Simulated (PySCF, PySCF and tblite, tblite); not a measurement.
# C4H5N: conformers and averaged spectra, part 2 of 4

PySCF and tblite. Atoms count from 0.

### Step 9. Averages: properties at PBE0/pcSseg-1

Job settings and geometry (Å):

```
{"job": {"study": "conf", "smiles": "C=CCC#N", "search": {"seed": 3331, "n_embed": 90, "ff_keep": 14, "window": 4.0, "nmax": 5, "temps": [150, 200, 250, 298.15, 400], "t_ref": 298.15, "order": 0.0005, "geom": true}, "level": {"nmr": {"xc": "PBE0", "basis": "pcSseg-1"}, "sp": {"xc": "PBE0", "basis": "def2-TZVP"}}, "kind": "conf"}, "charge": 0, "multiplicity": 1}
C     -1.243990    -0.554540     0.639648
C     -0.187295    -0.834421    -0.119782
C      0.973814     0.085350    -0.385863
C      0.876403     1.380310     0.275296
N      0.781897     2.402749     0.808283
H     -2.043628    -1.285816     0.777578
H     -1.347067     0.409473     1.146974
H     -0.111077    -1.808256    -0.615751
H      1.917101    -0.393379    -0.069875
H      1.079288     0.258868    -1.471288
```

Output:

```text
conformer  sym    E(xTB)   E(DFT)   G(298.15 K)  weight  dipole/D
    1     C1      0.000    0.803    0.527   0.2914    4.015
    2     Cs      0.268    0.000    0.000   0.7086    3.910

mean shielding (ppm) by class
class atoms           150 K      200 K      250 K   298.15 K      400 K
  0 C  0             56.841      56.73     56.631     56.554     56.439
  1 C  1             49.929      49.68      49.46     49.289     49.032
  2 C  2            161.283    161.167    161.065    160.986    160.866
  3 C  3               63.7     63.649     63.604     63.569     63.516
  4 N  4            -46.982    -46.413     -45.91    -45.518    -44.931
  5 H  5             25.529     25.545     25.558     25.569     25.584
  6 H  6             25.168     25.217      25.26     25.293     25.343
  7 H  7             25.536     25.518     25.503     25.491     25.472
  8 H  8,9           28.395       28.4     28.404     28.407     28.412
```

Wall time 38 s (1 thread of Arm Neoverse V1, shared host). This counts the runs that the step sums up.

The search (ETKDG and KDG, MMFF94s, GFN2-xTB) embedded 90 structures, kept 2 distinct ones after the force field and 2 after xTB; 2 were carried on (window 4.0 kcal/mol at the search's own energies). Energies: PBE0/def2-TZVP with D3(BJ).

The conformers at 298 K:

| no. | group | mirror pair | ΔE xTB | ΔE DFT | ΔG | weight (%) | μ (D) | C0–C1–C2–C3 (°) | A, B, C (GHz) |
| --- | --- | --- | --- | --- | --- | --- | --- | --- | --- |
| 1 | C1 | yes | 0.00 | 0.80 | 0.53 | 29.1 | 4.01 | 123 | 19.39, 2.63, 2.51 |
| 2 | Cs | no | 0.27 | 0.00 | 0.00 | 70.9 | 3.91 | 0 | 11.45, 3.70, 2.84 |

Energies in kcal/mol. ΔG holds xTB vibrations and rotation, symmetry numbers and mirror pairs.

Weights (%) by temperature:

| no. | 150 K | 200 K | 250 K | 298 K | 400 K |
| --- | --- | --- | --- | --- | --- |
| 2 | 91.2 | 83.3 | 76.3 | 70.9 | 62.7 |
| 1 | 8.8 | 16.7 | 23.7 | 29.1 | 37.3 |

Other ways of weighting, at the same temperature:

| scheme | 2 | 1 | mean μ (D) |
| --- | --- | --- | --- |
| DFT free energy | 71 | 29 | 3.94 |
| DFT energy, symmetry counted | 66 | 34 | 3.95 |
| DFT energy alone | 80 | 20 | 3.93 |
| xTB energy, symmetry counted | 24 | 76 | 3.99 |
| xTB free energy | 29 | 71 | 3.98 |
| lowest conformer only | 100 | 0 | 3.91 |
| equal weights | 50 | 50 | 3.96 |
| conformers found from three starts alone | 0 | 100 | 4.01 |

Shifts against references run at the same level (¹³C TMS 184.4, ¹H TMS 31.27, ¹⁵N NH3 265.7 ppm of shielding), by class of atoms, at 298 K:

| atoms | environment | no. 2 | no. 1 | average |
| --- | --- | --- | --- | --- |
| C1 | alkene CH | 134.2 | 137.4 | 135.1 |
| C0 | terminal =CH2 carbon | 127.4 | 128.9 | 127.9 |
| C3 | nitrile carbon | 120.7 | 121.3 | 120.8 |
| C2 | allylic sp3 CH2 | 23.0 | 24.5 | 23.4 |
| H6 | hydrogen on a terminal =CH2 carbon | 6.15 | 5.54 | 5.97 |
| H7 | hydrogen on an alkene CH | 5.71 | 5.93 | 5.78 |
| H5 | hydrogen on a terminal =CH2 carbon | 5.75 | 5.56 | 5.70 |
| H8, H9 | hydrogen on an allylic sp3 CH2 | 2.88 | 2.82 | 2.86 |
| N4 | nitrile nitrogen | 313.3 | 306.1 | 311.2 |

Effective distances for nuclear Overhauser effects, ⟨r⁻⁶⟩^(−1/6) over all pairs of two classes (Å): H5···H6 1.87; H5···H7 2.44; H7···H8 2.59; H6···H7 3.09; H6···H8 3.10; H5···H8 4.06.

### Step 10. Shieldings, conformer 1: PBE0/pcSseg-1 in cyclohexane

Job settings and geometry (Å):

```
{"job": {"xc": "PBE0", "basis": "pcSseg-1", "solvent": "cyclohexane", "kind": "nmr", "pop": false}, "charge": 0, "multiplicity": 1}
C     -1.623753    -0.419020     0.185712
C     -0.464002    -0.290117    -0.454455
C      0.636921     0.639423    -0.021258
C      1.899497    -0.056635     0.214356
N      2.893197    -0.622105     0.390104
H     -2.397944    -1.098952    -0.177569
H     -1.844545     0.148916     1.095091
H     -0.265550    -0.878935    -1.356857
H      0.820167     1.405225    -0.795761
H      0.354894     1.176855     0.898106
```

Output:

```text
coarse grid: 8512 points
cycle   1  E = -209.7887374718  dE =  4.945e-01  |g| = 4.322e-01  |ddm| = 2.811e+00
cycle   2  E = -209.6666479580  dE =  1.221e-01  |g| = 8.714e-01  |ddm| = 9.839e-01
cycle   3  E = -209.8332152747  dE = -1.666e-01  |g| = 1.035e-01  |ddm| = 6.295e-01
cycle   4  E = -209.8357550456  dE = -2.540e-03  |g| = 2.756e-02  |ddm| = 8.970e-02
cycle   5  E = -209.8359331112  dE = -1.781e-04  |g| = 5.722e-03  |ddm| = 2.519e-02
cycle   6  E = -209.8359414136  dE = -8.302e-06  |g| = 8.269e-04  |ddm| = 5.721e-03
final grid: 82688 points
cycle   7  E = -209.8655321316  dE = -1.756e-05  |g| = 5.198e-03  |ddm| = 1.925e-02
cycle   8  E = -209.8655325287  dE = -3.971e-07  |g| = 5.107e-03  |ddm| = 8.098e-03
cycle   9  E = -209.8655393298  dE = -6.801e-06  |g| = 6.075e-04  |ddm| = 3.949e-03
cycle  10  E = -209.8655393928  dE = -6.301e-08  |g| = 2.963e-04  |ddm| = 5.851e-04
cycle  11  E = -209.8655394111  dE = -1.831e-08  |g| = 5.845e-05  |ddm| = 2.011e-04
cycle  12  E = -209.8655394119  dE = -7.588e-10  |g| = 1.571e-05  |ddm| = 4.638e-05
converged SCF energy = -209.8655394119

GIAO shielding tensors (ppm)
atom      isotropic    diamagn.    paramagn.     s11        s22        s33       span
  0 C       54.806     254.406    -199.601    -60.908     70.475    154.850    215.758
  1 C       47.388     255.789    -208.401    -74.056     60.474    155.746    229.802
  2 C      160.324     247.521     -87.197    146.129    158.376    176.467     30.338
  3 C       60.327     260.417    -200.090    -56.513    -54.720    292.214    348.728
  4 N      -30.498     339.899    -370.396   -200.643   -189.315    298.465    499.108
  5 H       25.610      28.889      -3.279     22.842     24.788     29.201      6.359
  6 H       25.627      30.341      -4.715     22.213     25.215     29.453      7.239
  7 H       25.269      30.731      -5.462     23.246     24.615     27.945      4.699
  8 H       28.140      27.248       0.893     23.950     26.994     33.476      9.526
  9 H       28.415      28.884      -0.469     24.645     27.923     32.676      8.030
```

Run time: 7.2 s. Hardware: 1 thread of Arm Neoverse V1, shared host; peak memory 0.68 GiB.

Key values: HOMO -8.12 eV, LUMO -0.30 eV; dipole 4.40 D.

### Step 11. Single-point energy, conformer 1: PBE0/def2-TZVP in cyclohexane

The job, as its differences from that of step 10:

```diff
@@ -1,2 +1,2 @@
-{"job": {"xc": "PBE0", "basis": "pcSseg-1", "solvent": "cyclohexane", "kind": "nmr", "pop": false}, "charge": 0, "multiplicity": 1}
+{"job": {"xc": "PBE0", "basis": "def2-TZVP", "solvent": "cyclohexane", "kind": "sp"}, "charge": 0, "multiplicity": 1}
 C     -1.623753    -0.419020     0.185712
```

Output:

```text
coarse grid: 8512 points
cycle   1  E = -209.9272805759  dE =  4.876e-01  |g| = 4.504e-01  |ddm| = 2.407e+00
cycle   2  E = -209.8036476497  dE =  1.236e-01  |g| = 8.845e-01  |ddm| = 1.206e+00
cycle   3  E = -209.9735470996  dE = -1.699e-01  |g| = 1.210e-01  |ddm| = 8.317e-01
cycle   4  E = -209.9768759108  dE = -3.329e-03  |g| = 3.329e-02  |ddm| = 9.303e-02
cycle   5  E = -209.9771361085  dE = -2.602e-04  |g| = 6.740e-03  |ddm| = 2.870e-02
cycle   6  E = -209.9771473619  dE = -1.125e-05  |g| = 8.920e-04  |ddm| = 7.482e-03
cycle   7  E = -209.9771475470  dE = -1.852e-07  |g| = 2.128e-04  |ddm| = 1.449e-03
final grid: 82688 points
cycle   8  E = -209.9659586402  dE = -3.655e-05  |g| = 5.591e-03  |ddm| = 6.452e-02
cycle   9  E = -209.9659591086  dE = -4.684e-07  |g| = 5.313e-03  |ddm| = 9.501e-03
cycle  10  E = -209.9659662131  dE = -7.105e-06  |g| = 6.161e-04  |ddm| = 4.025e-03
cycle  11  E = -209.9659662831  dE = -6.999e-08  |g| = 3.129e-04  |ddm| = 6.360e-04
cycle  12  E = -209.9659663032  dE = -2.006e-08  |g| = 1.215e-04  |ddm| = 2.398e-04
cycle  13  E = -209.9659663061  dE = -2.958e-09  |g| = 4.132e-05  |ddm| = 8.032e-05
cycle  14  E = -209.9659663065  dE = -3.574e-10  |g| = 7.630e-06  |ddm| = 3.670e-05
converged SCF energy = -209.9659663065
```

Wall time 9.2 s (1 thread of Arm Neoverse V1, shared host); peak memory 0.76 GiB.

Key values: HOMO -8.10 eV, LUMO -0.35 eV; dipole 4.47 D.

### Step 12. Shieldings, conformer 2: PBE0/pcSseg-1 in cyclohexane

Job settings and geometry (Å):

```
{"job": {"xc": "PBE0", "basis": "pcSseg-1", "solvent": "cyclohexane", "kind": "nmr", "pop": false}, "charge": 0, "multiplicity": 1}
C     -1.243990    -0.554540     0.639648
C     -0.187295    -0.834421    -0.119782
C      0.973814     0.085350    -0.385863
C      0.876403     1.380310     0.275296
N      0.781897     2.402749     0.808283
H     -2.043628    -1.285816     0.777578
H     -1.347067     0.409473     1.146974
H     -0.111077    -1.808256    -0.615751
H      1.917101    -0.393379    -0.069875
H      1.079288     0.258868    -1.471288
```

Output:

```text
coarse grid: 8512 points
cycle   1  E = -209.7902181554  dE =  5.002e-01  |g| = 4.273e-01  |ddm| = 2.857e+00
cycle   2  E = -209.6752989835  dE =  1.149e-01  |g| = 8.478e-01  |ddm| = 9.861e-01
cycle   3  E = -209.8340350454  dE = -1.587e-01  |g| = 1.097e-01  |ddm| = 6.318e-01
cycle   4  E = -209.8368513615  dE = -2.816e-03  |g| = 2.889e-02  |ddm| = 9.634e-02
cycle   5  E = -209.8370320380  dE = -1.807e-04  |g| = 8.680e-03  |ddm| = 2.602e-02
cycle   6  E = -209.8370495734  dE = -1.754e-05  |g| = 2.776e-03  |ddm| = 8.029e-03
cycle   7  E = -209.8370513889  dE = -1.815e-06  |g| = 6.376e-04  |ddm| = 2.216e-03
final grid: 82688 points
cycle   8  E = -209.8662192000  dE = -1.740e-05  |g| = 5.414e-03  |ddm| = 1.978e-02
cycle   9  E = -209.8662190637  dE =  1.363e-07  |g| = 5.553e-03  |ddm| = 8.916e-03
cycle  10  E = -209.8662268524  dE = -7.789e-06  |g| = 7.570e-04  |ddm| = 4.372e-03
cycle  11  E = -209.8662269833  dE = -1.309e-07  |g| = 1.911e-04  |ddm| = 5.927e-04
cycle  12  E = -209.8662269904  dE = -7.154e-09  |g| = 8.230e-05  |ddm| = 1.683e-04
cycle  13  E = -209.8662269916  dE = -1.127e-09  |g| = 3.840e-05  |ddm| = 7.643e-05
cycle  14  E = -209.8662269919  dE = -3.402e-10  |g| = 5.458e-06  |ddm| = 2.764e-05
converged SCF energy = -209.8662269919

GIAO shielding tensors (ppm)
atom      isotropic    diamagn.    paramagn.     s11        s22        s33       span
  0 C       57.735     255.408    -197.672    -60.496     68.116    165.586    226.082
  1 C       49.377     256.037    -206.660    -72.868     61.286    159.713    232.581
  2 C      161.491     249.105     -87.615    146.909    157.892    179.671     32.762
  3 C       61.140     260.964    -199.824    -53.977    -53.965    291.364    345.341
  4 N      -38.379     340.448    -378.827   -215.564   -194.871    295.297    510.861
  5 H       25.468      29.095      -3.628     22.888     24.717     28.799      5.911
  6 H       25.166      31.738      -6.572     22.407     24.213     28.879      6.472
  7 H       25.420      30.277      -4.857     23.381     25.513     27.365      3.984
  8 H       28.213      27.261       0.951     23.596     27.096     33.945     10.349
  9 H       28.207      27.679       0.528     23.595     27.085     33.941     10.346
```

Wall time 8.4 s (1 thread of Arm Neoverse V1, shared host); peak memory 0.55 GiB.

In short: HOMO -7.97 eV, LUMO -0.04 eV; dipole 4.28 D.

### Step 13. Single-point energy, conformer 2: PBE0/def2-TZVP in cyclohexane

The job, as its differences from that of step 12:

```diff
@@ -1,2 +1,2 @@
-{"job": {"xc": "PBE0", "basis": "pcSseg-1", "solvent": "cyclohexane", "kind": "nmr", "pop": false}, "charge": 0, "multiplicity": 1}
+{"job": {"xc": "PBE0", "basis": "def2-TZVP", "solvent": "cyclohexane", "kind": "sp"}, "charge": 0, "multiplicity": 1}
 C     -1.243990    -0.554540     0.639648
```

Output:

```text
coarse grid: 8512 points
cycle   1  E = -209.9286922314  dE =  4.932e-01  |g| = 4.457e-01  |ddm| = 2.418e+00
cycle   2  E = -209.8128322500  dE =  1.159e-01  |g| = 8.595e-01  |ddm| = 1.250e+00
cycle   3  E = -209.9741968530  dE = -1.614e-01  |g| = 1.273e-01  |ddm| = 8.746e-01
cycle   4  E = -209.9778337237  dE = -3.637e-03  |g| = 3.534e-02  |ddm| = 9.614e-02
cycle   5  E = -209.9781135471  dE = -2.798e-04  |g| = 9.062e-03  |ddm| = 2.981e-02
cycle   6  E = -209.9781320922  dE = -1.855e-05  |g| = 2.985e-03  |ddm| = 8.248e-03
cycle   7  E = -209.9781341378  dE = -2.046e-06  |g| = 8.245e-04  |ddm| = 2.120e-03
final grid: 82688 points
cycle   8  E = -209.9667160254  dE = -3.739e-05  |g| = 5.716e-03  |ddm| = 6.667e-02
cycle   9  E = -209.9667152857  dE =  7.397e-07  |g| = 5.887e-03  |ddm| = 9.778e-03
cycle  10  E = -209.9667238244  dE = -8.539e-06  |g| = 9.181e-04  |ddm| = 4.533e-03
cycle  11  E = -209.9667240033  dE = -1.790e-07  |g| = 3.099e-04  |ddm| = 6.528e-04
cycle  12  E = -209.9667240241  dE = -2.076e-08  |g| = 1.058e-04  |ddm| = 2.528e-04
cycle  13  E = -209.9667240259  dE = -1.813e-09  |g| = 5.085e-05  |ddm| = 1.199e-04
cycle  14  E = -209.9667240265  dE = -5.742e-10  |g| = 7.786e-06  |ddm| = 3.302e-05
converged SCF energy = -209.9667240265
```

Run time: 9.8 s. Hardware: 1 thread of Arm Neoverse V1, shared host; peak memory 0.75 GiB.

This run: HOMO -7.95 eV, LUMO -0.11 eV; dipole 4.39 D.

### Step 14. Averages: properties at PBE0/pcSseg-1 in cyclohexane

Job settings and geometry (Å):

```
{"job": {"study": "conf", "smiles": "C=CCC#N", "search": {"seed": 3331, "n_embed": 90, "ff_keep": 14, "window": 4.0, "nmax": 5, "temps": [150, 200, 250, 298.15, 400], "t_ref": 298.15, "order": 0.0005, "geom": true}, "level": {"nmr": {"xc": "PBE0", "basis": "pcSseg-1", "solvent": "cyclohexane"}, "sp": {"xc": "PBE0", "basis": "def2-TZVP", "solvent": "cyclohexane"}}, "kind": "conf"}, "charge": 0, "multiplicity": 1}
C     -1.243990    -0.554540     0.639648
C     -0.187295    -0.834421    -0.119782
C      0.973814     0.085350    -0.385863
C      0.876403     1.380310     0.275296
N      0.781897     2.402749     0.808283
H     -2.043628    -1.285816     0.777578
H     -1.347067     0.409473     1.146974
H     -0.111077    -1.808256    -0.615751
H      1.917101    -0.393379    -0.069875
H      1.079288     0.258868    -1.471288
```

Output:

```text
conformer  sym    E(xTB)   E(DFT)   G(298.15 K)  weight  dipole/D
    1     C1      0.000    0.643    0.367   0.3500    4.466
    2     Cs      0.268    0.000    0.000   0.6500    4.386

mean shielding (ppm) by class
class atoms           150 K      200 K      250 K   298.15 K      400 K
  0 C  0              57.32     57.059     56.857      56.71     56.502
  1 C  1             49.095     48.918      48.78     48.681     48.539
  2 C  2            161.325    161.221    161.141    161.082    160.999
  3 C  3             61.025     60.953     60.896     60.856     60.798
  4 N  4            -37.261     -36.56    -36.015     -35.62    -35.061
  5 H  5             25.488     25.501     25.511     25.518     25.528
  6 H  6             25.232     25.273     25.305     25.328      25.36
  7 H  7             25.398     25.385     25.374     25.367     25.356
  8 H  8,9           28.219     28.225      28.23     28.233     28.238
```

Run time: 35 s. Hardware: 1 thread of Arm Neoverse V1, shared host. This counts the runs that the step sums up.

Against the first level, at 298 K (shifts, ppm; largest changes first):

| atoms | PBE0/pcSseg-1 | PBE0/pcSseg-1 in cyclohexane | change |
| --- | --- | --- | --- |
| N4 | 311.2 | 302.5 | -8.7 |
| C3 | 120.8 | 124.0 | +3.1 |
| C1 | 135.1 | 136.1 | +1.0 |
| C2 | 23.4 | 23.7 | +0.3 |
| C0 | 127.9 | 128.1 | +0.3 |
| H8, H9 | 2.86 | 3.02 | +0.16 |
| H7 | 5.78 | 5.89 | +0.11 |
| H6 | 5.97 | 5.93 | -0.04 |
| H5 | 5.70 | 5.74 | +0.04 |

Weights: from PBE0/def2-TZVP energies 1: 29 %, 2: 71 %; from PBE0/def2-TZVP in cyclohexane energies 1: 35 %, 2: 65 % (with a dispersion term where the level has one and the same thermal terms, so they don't follow from the SCF energies alone). Times: 38 s and 35 s.

### Step 15. Shieldings, conformer 1: PBE0/pcSseg-1 in chloroform

Job settings and geometry (Å):

```
{"job": {"xc": "PBE0", "basis": "pcSseg-1", "solvent": "chloroform", "kind": "nmr", "pop": false}, "charge": 0, "multiplicity": 1}
C     -1.623753    -0.419020     0.185712
C     -0.464002    -0.290117    -0.454455
C      0.636921     0.639423    -0.021258
C      1.899497    -0.056635     0.214356
N      2.893197    -0.622105     0.390104
H     -2.397944    -1.098952    -0.177569
H     -1.844545     0.148916     1.095091
H     -0.265550    -0.878935    -1.356857
H      0.820167     1.405225    -0.795761
H      0.354894     1.176855     0.898106
```

Output:

```text
coarse grid: 8512 points
cycle   1  E = -209.7954166801  dE =  4.879e-01  |g| = 4.218e-01  |ddm| = 2.811e+00
cycle   2  E = -209.6927356445  dE =  1.027e-01  |g| = 8.143e-01  |ddm| = 9.282e-01
cycle   3  E = -209.8369857732  dE = -1.443e-01  |g| = 1.005e-01  |ddm| = 5.801e-01
cycle   4  E = -209.8393805995  dE = -2.395e-03  |g| = 2.554e-02  |ddm| = 8.489e-02
cycle   5  E = -209.8395330165  dE = -1.524e-04  |g| = 5.539e-03  |ddm| = 2.242e-02
cycle   6  E = -209.8395407049  dE = -7.688e-06  |g| = 1.031e-03  |ddm| = 5.520e-03
final grid: 82688 points
cycle   7  E = -209.8691182320  dE = -1.760e-05  |g| = 5.188e-03  |ddm| = 1.925e-02
cycle   8  E = -209.8691186596  dE = -4.276e-07  |g| = 5.093e-03  |ddm| = 7.896e-03
cycle   9  E = -209.8691253739  dE = -6.714e-06  |g| = 6.210e-04  |ddm| = 3.815e-03
cycle  10  E = -209.8691254483  dE = -7.443e-08  |g| = 2.413e-04  |ddm| = 5.666e-04
cycle  11  E = -209.8691254593  dE = -1.094e-08  |g| = 7.909e-05  |ddm| = 1.730e-04
cycle  12  E = -209.8691254605  dE = -1.256e-09  |g| = 3.162e-05  |ddm| = 6.517e-05
cycle  13  E = -209.8691254608  dE = -2.412e-10  |g| = 4.355e-06  |ddm| = 2.455e-05
converged SCF energy = -209.8691254608

GIAO shielding tensors (ppm)
atom      isotropic    diamagn.    paramagn.     s11        s22        s33       span
  0 C       54.310     254.511    -200.201    -61.563     69.065    155.429    216.992
  1 C       47.499     255.862    -208.362    -73.950     60.408    156.041    229.992
  2 C      160.577     247.722     -87.145    145.996    159.078    176.659     30.663
  3 C       58.094     260.374    -202.280    -59.608    -57.912    291.803    351.411
  4 N      -22.766     340.712    -363.479   -189.403   -178.651    299.755    489.158
  5 H       25.545      28.865      -3.321     22.777     24.744     29.113      6.337
  6 H       25.544      30.262      -4.719     22.147     25.108     29.377      7.230
  7 H       25.218      30.715      -5.497     23.166     24.599     27.889      4.723
  8 H       28.001      27.059       0.942     23.789     26.797     33.417      9.628
  9 H       28.253      28.704      -0.451     24.448     27.717     32.595      8.146
```

It took 7.8 s on 1 thread of Arm Neoverse V1, shared host; peak memory 0.54 GiB.

Key values: HOMO -8.02 eV, LUMO -0.21 eV; dipole 4.73 D.

(Continued in part 3 of 4.)
